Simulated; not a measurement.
Consider the formal exchange of groups at a C–O bond: `O=COCF` + `CCN` → `NCCC=O` + `OCF`.

Computed with an electronic-structure code on PBE0-D4/def2-TZVP structures; ΔE is electronic, products minus reactants. CCSD(T)/CBS adds triple-zeta CCSD(T) − MP2 to the extrapolated MP2 energy (def2 sets, frozen cores). This one scheme is used for every species. DFT in def2-TZVPP. B3LYP here is the variant with VWN-RPA as its local correlation; programs differ in this. One conformer a species, not always the lowest.

`O=COCF`:

Cartesian coordinates in Å:
```
O 0.650 1.203 -1.174
C -0.300 1.201 -0.458
O -0.688 0.185 0.340
C 0.134 -0.951 0.347
F 1.127 -0.782 1.261
H -1.015 2.028 -0.345
H 0.587 -1.104 -0.633
H -0.496 -1.781 0.663
```

`CCN`:

Z-matrix (Å, degrees):
```
C
C 1 1.521
H 1 1.094 2 110.9
H 1 1.094 2 111.5 3 120.1
H 1 1.094 2 110.9 3 -119.7
N 2 1.454 1 115.8 3 59.8
H 2 1.095 1 109.6 3 -178.0
H 2 1.095 1 109.6 3 -62.3
H 6 1.013 2 110.3 1 -58.7
H 6 1.013 2 110.3 1 58.7
```

`NCCC=O`:

Z-matrix (Å, degrees):
```
C
C 1 1.523
N 1 1.452 2 110.1
H 1 1.101 2 108.9 3 125.7
H 1 1.095 2 109.0 3 -118.3
C 2 1.497 1 111.7 3 171.2
H 2 1.093 1 111.6 3 -66.6
H 2 1.097 1 107.8 3 52.5
H 3 1.013 1 110.4 2 64.1
H 3 1.012 1 110.6 2 -177.8
O 6 1.200 2 125.2 1 123.1
H 6 1.114 2 114.6 1 -56.7
```

`OCF`:

```xyz
6

O     0.465    0.918   -0.335
C    -0.255   -0.219   -0.080
F    -0.724   -0.229    1.219
H     1.299    0.879    0.143
H     0.335   -1.135   -0.201
H    -1.119   -0.213   -0.746
```

| level | ΔE (kcal/mol) | difference from CCSD(T)/CBS |
| --- | --- | --- |
| r2SCAN-D4 | 11.4 | 2.9 |
| B3LYP-D4 | 10.2 | 1.7 |
| ωB97X-V | 10.1 | 1.6 |
| ωB97M-V | 9.6 | 1.1 |
| B2PLYP | 10.2 | 1.7 |
| PBE | 10.5 | 2.0 |
| r2SCAN | 11.5 | 3.0 |
| B3LYP | 10.3 | 1.8 |
| HF/def2-TZVPP | 9.9 | 1.4 |
| CCSD/def2-TZVPP | 8.8 | 0.3 |
| CCSD(T)/def2-TZVPP | 9.4 | 0.9 |
| HF/def2-QZVPP | 9.8 | 1.3 |
| MP2/def2-QZVPP | 8.9 | 0.4 |
| SCS-MP2/def2-QZVPP | 8.7 | 0.2 |
| HF/CBS(def2) | 9.8 | 1.3 |
| CCSD/CBS(def2) | 8.0 | -0.5 |
| CCSD(T)/CBS | 8.5 | 0 |

Largest T1 diagnostic among the species: 0.015.

CCSD(T)/CBS has its own doubt, a few kJ/mol and more with outer-core shells, so smaller differences from it don't rank the levels.

Wall times of runs on species here (6 to 12 atoms): PBE0-D4/def2-TZVPP single point (4 runs), 0.9 to 2.2 s each on 2 to 4 threads; r2SCAN-D4/def2-TZVPP single point (4 runs), 1.6 to 3.4 s each on 2 to 4 threads; wB97X-V/def2-TZVPP single point (4 runs), 2.6 to 5.5 s each on 2 to 4 threads; MP2/def2-QZVPP single point (3 runs), 4.3 to 21 s each on 2 to 4 threads; PBE0-D4/def2-TZVP relaxation (4 runs), 6.5 to 47 s each on 2 to 4 threads, plus one NVIDIA H100 GPU for one of the runs; PBE0-D4/def2-TZVP vibrational analysis (3 runs), 24 s to 1.8 min each on 2 to 4 threads. They ran on AMD EPYC 7R13 or Arm Neoverse V2 (where recorded). Some hosts and some GPUs were shared, and the program was a development build.
